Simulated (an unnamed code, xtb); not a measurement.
Two structures of CH5OS+

We compare X, a singlet given by its coordinates, with Y, `CS[OH2+]`, a singlet. Both are gas-phase species (loosely bound parts included), relaxed with BLYP-D3(BJ)/def2-SVP; the shapes shown needn't be the lowest conformers.

X (Å):

```
atom    x (Å)    y (Å)    z (Å)
   C  -0.3183   1.2639   0.3313
   O  -0.9881   1.1280   1.4536
   S  -0.7268  -0.5436  -1.0262
   H  -1.8947   1.5120   1.4118
   H   0.7629   1.0836   0.4438
   H  -0.6355   2.0199  -0.4104
   H   0.4047  -0.4251  -1.7908
   H  -0.1495  -1.4447  -0.1709
```

Close contacts (Å): C1–O2 1.31, C1–S3 2.30, C1–H5 1.10, C1–H6 1.11, O2–H4 0.99, S3–H7 1.37, S3–H8 1.37.

Y (Å):

| atom | x (Å) | y (Å) | z (Å) |
| --- | --- | --- | --- |
| C | -1.3281 | 1.4235 | 0.2331 |
| O | 0.4982 | -0.6081 | -0.3694 |
| S | 0.3901 | 1.0328 | 0.5798 |
| H | -2.0345 | 0.7045 | 0.6885 |
| H | -1.4166 | 2.3938 | 0.7862 |
| H | -1.5178 | 1.6219 | -0.8383 |
| H | 0.7167 | -1.3684 | 0.2279 |
| H | 1.1662 | -0.5703 | -1.1008 |

Question: Which of the two would you expect CCSD(T)/def2-TZVP electronic energies to favour?

Answer: Structure X; the calculation gives E(Y) − E(X) = +11.6 kcal/mol.

The same difference at several levels:

| level | geometry | E(Y) − E(X) (kcal/mol) | departure from the last row (kcal/mol) | job, with rough time for the two |
| --- | --- | --- | --- | --- |
| BLYP-D3(BJ)/def2-SVP | BLYP-D3(BJ)/def2-SVP | +18.1 | +6.4 | optimisation, 51 s |
| HF/def2-TZVP | BLYP-D3(BJ)/def2-SVP | +13.1 | +1.5 | part of the CCSD(T) run |
| MP2/def2-TZVP | BLYP-D3(BJ)/def2-SVP | +11.3 | −0.4 | part of the CCSD(T) run |
| CCSD(T)/def2-TZVP | BLYP-D3(BJ)/def2-SVP | +11.6 |  | single point, 56 s |

None of the levels shown reverses the order. The largest departure from CCSD(T)/def2-TZVP is that of BLYP-D3(BJ)/def2-SVP, 6.4 kcal/mol. Levels run at GFN2-xTB geometries aren't shown.

With harmonic frequencies from BLYP-D3(BJ)/def2-SVP (ideal gas, rigid rotor, one conformer each, 298.15 K, 1 atm): on the last row, ΔE + ΔZPE = +13.3, ΔH = +13.2, ΔG = +13.8 kcal/mol.

The correlated steps freeze 7 core orbitals. Mirror images aren't counted in ΔG. Programs: unnamed code; the last row on 1 thread of Intel(R) Xeon(R) Processor @ 2.50GHz (Skylake/Cascade Lake) on a shared host.

Run times: 12 timed runs behind this (inputs of 8 atoms), on one thread of Intel Xeon at 2.5 GHz (Skylake/Cascade Lake). The machines were shared with other jobs. The unnamed code was a development build.
